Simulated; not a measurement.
# Nudged elastic band run: BH₈NSi

Input file:

```yaml
crystal:
  periodic: [false, false, false]
  atoms:
    - { symbol: B, position_ang: [0.01224, -0.109117, 0.403463] }
    - { symbol: H, position_ang: [-0.503909, 0.452379, 1.355163] }
    - { symbol: H, position_ang: [1.220782, 0.095568, 0.326648] }
    - { symbol: H, position_ang: [-0.565252, 0.063997, -0.655718] }
    - { symbol: "N", position_ang: [-0.115647, -1.738926, 0.74761] }
    - { symbol: H, position_ang: [0.038698, -2.277752, -0.115067] }
    - { symbol: Si, position_ang: [1.167639, -2.103653, 1.992805] }
    - { symbol: H, position_ang: [0.884301, -3.452738, 2.592845] }
    - { symbol: H, position_ang: [2.464058, -2.140531, 1.260349] }
    - { symbol: H, position_ang: [1.092335, -1.047543, 3.036662] }
    - { symbol: H, position_ang: [-1.069745, -1.956685, 1.06224] }
basis:
  gaussian: { orbitals: "6-31G*" }
hamiltonian:
  xc: pbe
  dispersion: d4
neb:
  order_check: false
  images: 5
  f_tol: 0.03
  max_iterations: 60
  final_atoms:
    - { symbol: B, position_ang: [0.62381593, -0.77256992, -0.46539199] }
    - { symbol: H, position_ang: [-1.79038146, 0.44091723, 2.51761861] }
    - { symbol: H, position_ang: [1.67409686, -0.18599022, -0.36976386] }
    - { symbol: H, position_ang: [-0.14582196, -0.5630546, -1.37177566] }
    - { symbol: "N", position_ang: [0.2884593, -1.7340734, 0.51388382] }
    - { symbol: H, position_ang: [-0.61081265, -2.21055237, 0.39969848] }
    - { symbol: Si, position_ang: [1.27589808, -2.22291155, 1.90087031] }
    - { symbol: H, position_ang: [1.69440744, -3.66152643, 1.78336078] }
    - { symbol: H, position_ang: [2.47960215, -1.33708816, 1.92368789] }
    - { symbol: H, position_ang: [0.49261321, -2.07838746, 3.17446486] }
    - { symbol: H, position_ang: [-1.35637688, 0.11023587, 2.00034676] }
  initial_path:
    images:
      - { positions_ang: [[0.01224, -0.109117, 0.403463], [-0.503909, 0.452379, 1.355163], [1.220782, 0.095568, 0.326648], [-0.565252, 0.063997, -0.655718], [-0.115647, -1.738926, 0.74761], [0.038698, -2.277752, -0.115067], [1.167639, -2.103653, 1.992805], [0.884301, -3.452738, 2.592845], [2.464058, -2.140531, 1.260349], [1.092335, -1.047543, 3.036662], [-1.069745, -1.956685, 1.06224]] }
      - { positions_ang: [[0.02400932, -0.06864714, 0.26809007], [-0.32835242, 0.30430917, 1.41582173], [1.17626035, 0.06040025, 0.02407926], [-0.70115713, 0.05523348, -0.64184365], [-0.05210911, -1.74077767, 0.69055972], [-0.12489938, -2.34812715, -0.06454102], [1.11410367, -2.13399161, 2.01968844], [0.97511474, -3.51702788, 2.44072624], [2.41824909, -1.95079271, 1.5175188], [0.82371687, -1.27463557, 3.10936203], [-0.699436, -1.60094418, 1.22753841]] }
      - { positions_ang: [[0.03577864, -0.02817727, 0.13271713], [-0.15279583, 0.15623934, 1.47648045], [1.1317387, 0.02523251, -0.27848949], [-0.83706225, 0.04646996, -0.62796931], [0.01142878, -1.74262934, 0.63350944], [-0.28849676, -2.4185023, -0.01401505], [1.06056833, -2.16433023, 2.04657187], [1.06592849, -3.58131777, 2.28860748], [2.37244018, -1.76105442, 1.7746886], [0.55509873, -1.50172813, 3.18206205], [-0.329127, -1.24520336, 1.39283682]] }
      - { positions_ang: [[0.04754796, 0.01229259, -0.0026558], [0.02276075, 0.00816951, 1.53713918], [1.08721704, -0.00993524, -0.58105823], [-0.97296738, 0.03770644, -0.61409496], [0.07496667, -1.744481, 0.57645916], [-0.45209414, -2.48887745, 0.03651093], [1.007033, -2.19466884, 2.07345531], [1.15674223, -3.64560765, 2.13648872], [2.32663127, -1.57131612, 2.0318584], [0.2864806, -1.7288207, 3.25476208], [0.04118199, -0.88946254, 1.55813522]] }
      - { positions_ang: [[0.23963728, -0.24932825, -0.1569012], [-0.58161999, 0.15241875, 1.86396566], [1.28284365, -0.06862023, -0.51062677], [-0.69725224, -0.16254724, -0.86665519], [0.14613088, -1.7410118, 0.55560071], [-0.50500031, -2.39610242, 0.15757344], [1.09665469, -2.20408308, 2.01592697], [1.33596397, -3.65091391, 2.01877941], [2.37762156, -1.49324014, 1.99580156], [0.35519147, -1.84534295, 3.22799634], [-0.42467096, -0.55622974, 1.70553907]] }
      - { positions_ang: [[0.4317266, -0.51094908, -0.31114659], [-1.18600072, 0.29666799, 2.19079213], [1.47847025, -0.12730523, -0.44019532], [-0.4215371, -0.36280092, -1.11921542], [0.21729509, -1.7375426, 0.53474226], [-0.55790648, -2.3033274, 0.27863596], [1.18627638, -2.21349731, 1.95839864], [1.5151857, -3.65622017, 1.9010701], [2.42861185, -1.41516415, 1.95974473], [0.42390234, -1.96186521, 3.2012306], [-0.89052392, -0.22299693, 1.85294291]] }
      - { positions_ang: [[0.62381593, -0.77256992, -0.46539199], [-1.79038146, 0.44091723, 2.51761861], [1.67409686, -0.18599022, -0.36976386], [-0.14582196, -0.5630546, -1.37177566], [0.2884593, -1.7340734, 0.51388382], [-0.61081265, -2.21055237, 0.39969848], [1.27589808, -2.22291155, 1.90087031], [1.69440744, -3.66152643, 1.78336078], [2.47960215, -1.33708816, 1.92368789], [0.49261321, -2.07838746, 3.17446486], [-1.35637688, 0.11023587, 2.00034676]] }
```

Command:

```bash
$ dft run input.yaml --threads 1 --pin off --max-ram 2048MiB --backend cpu --events-out ev --progress --plain --runs-dir out
```

Output, in part (warnings, iteration lines, the closing report on the highest movable image, with atoms numbered from 0):

```
NEB end point (image 0): max|allowed force component| = 1.924e-2 eV/Å (the criterion of neb.relax_end_points is 1.000e-2)
NEB end point (image 6): max|allowed force component| = 2.340e-2 eV/Å (the criterion of neb.relax_end_points is 1.000e-2)
NEB iter   1: max|band force component| = 1.056e1 eV/Å  barrier→ = 4.5459 eV  barrier← = 4.6092 eV  Δτ_max = 0.2000 Å  (174 SCF iters)
NEB iter   2: max|band force component| = 3.744e0 eV/Å  barrier→ = 2.7079 eV  barrier← = 2.7712 eV  Δτ_max = 0.2000 Å  (147 SCF iters)
NEB iter   3: max|band force component| = 1.122e0 eV/Å  barrier→ = 1.9659 eV  barrier← = 2.0291 eV  Δτ_max = 0.1992 Å  (145 SCF iters)
NEB iter   4: max|band force component| = 7.198e-1 eV/Å  barrier→ = 1.7717 eV  barrier← = 1.8349 eV  Δτ_max = 0.1991 Å  (132 SCF iters)
NEB iter   5: max|band force component| = 8.156e-1 eV/Å  barrier→ = 1.7411 eV  barrier← = 1.8044 eV  Δτ_max = 0.1003 Å  (133 SCF iters)
NEB iter   6: max|band force component| = 8.395e-1 eV/Å  barrier→ = 1.6180 eV  barrier← = 1.6812 eV  Δτ_max = 0.0502 Å  (136 SCF iters)
NEB iter   7: max|band force component| = 6.084e-1 eV/Å  barrier→ = 1.4943 eV  barrier← = 1.5575 eV  Δτ_max = 0.0501 Å  (133 SCF iters)
NEB iter   8: max|band force component| = 6.234e-1 eV/Å  barrier→ = 1.3969 eV  barrier← = 1.4601 eV  Δτ_max = 0.1002 Å  (128 SCF iters)
NEB iter   9: max|band force component| = 1.081e0 eV/Å  barrier→ = 1.1941 eV  barrier← = 1.2574 eV  Δτ_max = 0.0501 Å  (131 SCF iters)
NEB iter  10: max|band force component| = 8.918e-1 eV/Å  barrier→ = 1.0512 eV  barrier← = 1.1144 eV  Δτ_max = 0.0489 Å  (131 SCF iters)
NEB iter  11: max|band force component| = 9.633e-1 eV/Å  barrier→ = 0.9451 eV  barrier← = 1.0083 eV  Δτ_max = 0.0497 Å  (135 SCF iters)
NEB iter  12: max|band force component| = 7.994e-1 eV/Å  barrier→ = 0.8538 eV  barrier← = 0.9170 eV  Δτ_max = 0.0980 Å  (131 SCF iters)
NEB iter  13: max|band force component| = 6.820e-1 eV/Å  barrier→ = 0.7086 eV  barrier← = 0.7718 eV  Δτ_max = 0.1958 Å  (130 SCF iters)
NEB iter  14: max|band force component| = 6.195e-1 eV/Å  barrier→ = 0.5205 eV  barrier← = 0.5838 eV  Δτ_max = 0.1988 Å  (134 SCF iters)
NEB iter  15: max|band force component| = 1.090e0 eV/Å  barrier→ = 0.5352 eV  barrier← = 0.5984 eV  Δτ_max = 0.0986 Å  (134 SCF iters)
NEB iter  16: max|band force component| = 1.133e0 eV/Å  barrier→ = 0.4827 eV  barrier← = 0.5459 eV  CI = image 4  Δτ_max = 0.2000 Å  (135 SCF iters)
NEB iter  17: max|band force component| = 1.053e0 eV/Å  barrier→ = 0.6142 eV  barrier← = 0.6774 eV  CI = image 4  Δτ_max = 0.1929 Å  (135 SCF iters)
NEB iter  18: max|band force component| = 1.061e0 eV/Å  barrier→ = 0.6485 eV  barrier← = 0.7117 eV  CI = image 4  Δτ_max = 0.1993 Å  (134 SCF iters)
NEB iter  19: max|band force component| = 1.282e0 eV/Å  barrier→ = 0.7320 eV  barrier← = 0.7953 eV  CI = image 4  Δτ_max = 0.1989 Å  (131 SCF iters)
NEB iter  20: max|band force component| = 1.691e0 eV/Å  barrier→ = 0.8103 eV  barrier← = 0.8735 eV  CI = image 4  Δτ_max = 0.2000 Å  (132 SCF iters)
NEB iter  21: max|band force component| = 2.040e0 eV/Å  barrier→ = 1.1215 eV  barrier← = 1.1848 eV  CI = image 4  Δτ_max = 0.2000 Å  (132 SCF iters)
NEB iter  22: max|band force component| = 2.251e0 eV/Å  barrier→ = 1.4103 eV  barrier← = 1.4735 eV  CI = image 4  Δτ_max = 0.2000 Å  (135 SCF iters)
NEB iter  23: max|band force component| = 1.877e0 eV/Å  barrier→ = 1.4292 eV  barrier← = 1.4924 eV  CI = image 4  Δτ_max = 0.1965 Å  (129 SCF iters)
NEB iter  24: max|band force component| = 1.465e0 eV/Å  barrier→ = 1.2962 eV  barrier← = 1.3594 eV  CI = image 4  Δτ_max = 0.1987 Å  (131 SCF iters)
NEB iter  25: max|band force component| = 8.808e-1 eV/Å  barrier→ = 1.3492 eV  barrier← = 1.4125 eV  CI = image 4  Δτ_max = 0.1952 Å  (128 SCF iters)
NEB iter  26: max|band force component| = 2.698e0 eV/Å  barrier→ = 1.6845 eV  barrier← = 1.7477 eV  CI = image 4  Δτ_max = 0.1000 Å  (136 SCF iters)
NEB iter  27: max|band force component| = 7.460e-1 eV/Å  barrier→ = 1.4321 eV  barrier← = 1.4953 eV  CI = image 4  Δτ_max = 0.1993 Å  (134 SCF iters)
NEB iter  28: max|band force component| = 3.955e-1 eV/Å  barrier→ = 1.4006 eV  barrier← = 1.4638 eV  CI = image 4  Δτ_max = 0.2000 Å  (132 SCF iters)
NEB iter  29: max|band force component| = 3.759e-1 eV/Å  barrier→ = 1.3825 eV  barrier← = 1.4458 eV  CI = image 4  Δτ_max = 0.1891 Å  (130 SCF iters)
NEB iter  30: max|band force component| = 4.047e-1 eV/Å  barrier→ = 1.3772 eV  barrier← = 1.4405 eV  CI = image 4  Δτ_max = 0.0955 Å  (127 SCF iters)
NEB iter  31: max|band force component| = 2.483e-1 eV/Å  barrier→ = 1.3746 eV  barrier← = 1.4379 eV  CI = image 4  Δτ_max = 0.0955 Å  (132 SCF iters)
NEB iter  32: max|band force component| = 1.818e-1 eV/Å  barrier→ = 1.3670 eV  barrier← = 1.4302 eV  CI = image 4  Δτ_max = 0.0955 Å  (134 SCF iters)
NEB iter  33: max|band force component| = 7.159e-2 eV/Å  barrier→ = 1.3592 eV  barrier← = 1.4225 eV  CI = image 4  Δτ_max = 0.0955 Å  (134 SCF iters)
NEB iter  34: max|band force component| = 5.335e-2 eV/Å  barrier→ = 1.3532 eV  barrier← = 1.4165 eV  CI = image 4  Δτ_max = 0.0955 Å  (130 SCF iters)
NEB iter  35: max|band force component| = 2.456e-1 eV/Å  barrier→ = 1.3492 eV  barrier← = 1.4124 eV  CI = image 4  Δτ_max = 0.0477 Å  (128 SCF iters)
NEB iter  36: max|band force component| = 4.403e-1 eV/Å  barrier→ = 1.3480 eV  barrier← = 1.4113 eV  CI = image 4  Δτ_max = 0.0238 Å  (131 SCF iters)
NEB iter  37: max|band force component| = 4.810e-1 eV/Å  barrier→ = 1.3477 eV  barrier← = 1.4109 eV  CI = image 4  Δτ_max = 0.0475 Å  (134 SCF iters)
NEB iter  38: max|band force component| = 6.817e-1 eV/Å  barrier→ = 1.3476 eV  barrier← = 1.4109 eV  CI = image 4  Δτ_max = 0.0235 Å  (130 SCF iters)
NEB iter  39: max|band force component| = 6.425e-1 eV/Å  barrier→ = 1.3476 eV  barrier← = 1.4109 eV  CI = image 4  Δτ_max = 0.0462 Å  (123 SCF iters)
NEB iter  40: max|band force component| = 6.528e-1 eV/Å  barrier→ = 1.3476 eV  barrier← = 1.4109 eV  CI = image 4  Δτ_max = 0.0940 Å  (126 SCF iters)
NEB iter  41: max|band force component| = 6.065e-1 eV/Å  barrier→ = 1.3476 eV  barrier← = 1.4109 eV  CI = image 4  Δτ_max = 0.1898 Å  (120 SCF iters)
NEB iter  42: max|band force component| = 8.417e-1 eV/Å  barrier→ = 1.3476 eV  barrier← = 1.4108 eV  CI = image 4  Δτ_max = 0.1995 Å  (120 SCF iters)
NEB iter  43: max|band force component| = 4.611e-1 eV/Å  barrier→ = 1.3476 eV  barrier← = 1.4108 eV  CI = image 4  Δτ_max = 0.1988 Å  (114 SCF iters)
NEB iter  44: max|band force component| = 1.970e-1 eV/Å  barrier→ = 1.3476 eV  barrier← = 1.4108 eV  CI = image 4  Δτ_max = 0.1997 Å  (122 SCF iters)
NEB iter  45: max|band force component| = 6.858e-1 eV/Å  barrier→ = 1.3476 eV  barrier← = 1.4108 eV  CI = image 4  Δτ_max = 0.1000 Å  (118 SCF iters)
NEB iter  46: max|band force component| = 2.783e-1 eV/Å  barrier→ = 1.3476 eV  barrier← = 1.4108 eV  CI = image 4  Δτ_max = 0.0883 Å  (124 SCF iters)
NEB iter  47: max|band force component| = 1.247e-1 eV/Å  barrier→ = 1.3476 eV  barrier← = 1.4108 eV  CI = image 4  Δτ_max = 0.0683 Å  (118 SCF iters)
NEB iter  48: max|band force component| = 2.494e-2 eV/Å  barrier→ = 1.3476 eV  barrier← = 1.4108 eV  CI = image 4  Δτ_max = 0.0000 Å  (235 SCF iters)
Total energy: -10164.99252254 eV, -373.5565851240 hartree
Atom 0 at     0.107934    -0.198614     0.297922 Å, force    -0.000002    -0.000051     0.000003 eV/Å
Atom 1 at    -0.973486     0.305552     0.952664 Å, force    -0.000009    -0.000002    -0.000006 eV/Å
Atom 2 at     1.018928     0.420426     0.793683 Å, force    -0.000004    -0.000005     0.000019 eV/Å
Atom 3 at    -0.175294    -0.039512    -0.863188 Å, force     0.000022     0.000017    -0.000006 eV/Å
Atom 4 at     0.027207    -1.714765     0.801121 Å, force    -0.000086     0.000127    -0.000046 eV/Å
Atom 5 at    -0.403958    -2.358696     0.136406 Å, force     0.000024    -0.000057     0.000031 eV/Å
Atom 6 at     1.219001    -2.347817     1.927098 Å, force     0.000053    -0.000039     0.000034 eV/Å
Atom 7 at     0.882706    -3.782591     2.213141 Å, force     0.000002    -0.000002    -0.000001 eV/Å
Atom 8 at     2.624174    -2.271603     1.400519 Å, force    -0.000001     0.000002    -0.000009 eV/Å
Atom 9 at     1.149985    -1.550453     3.193960 Å, force     0.000009    -0.000007    -0.000009 eV/Å
Atom 10 at    -0.851697    -0.676928     1.153675 Å, force    -0.000008     0.000017    -0.000011 eV/Å
Dipole moment:    -0.232385    -0.282528     0.052187 e Å
```

It converged. Neighbouring images differ by up to 1.4 eV, so the band resolves the path poorly. A vibrational analysis at the climbing image gives one clearly imaginary mode, 1229i cm⁻¹: a first-order saddle point. The orbitals stay closed-shell, which can raise the energy where a bond breaks towards radicals; this wasn't checked here.

Final band (atoms are numbered from 1 in the order of the input):

| image | path coordinate (Å) | energy (eV) | B1–H2 (Å) | N5–H11 (Å) | H2–H11 (Å) |
| --- | --- | --- | --- | --- | --- |
| 0 | 0.00 | 0.00 | 1.22 | 1.03 | 2.49 |
| 1 | 0.69 | 0.02 | 1.22 | 1.03 | 2.41 |
| 2 | 1.37 | 0.05 | 1.22 | 1.03 | 2.31 |
| 3 | 2.06 | 0.39 | 1.24 | 1.03 | 1.76 |
| 4 | 2.74 | 1.35 | 1.36 | 1.40 | 1.01 |
| 5 | 4.88 | -0.03 | 3.46 | 2.89 | 0.75 |
| 6 | 7.02 | -0.06 | 4.02 | 2.88 | 0.75 |

Time of the run: 6.4 min on 1 thread of Arm Neoverse V2, with other jobs on the host, peak memory 0.12 GiB.
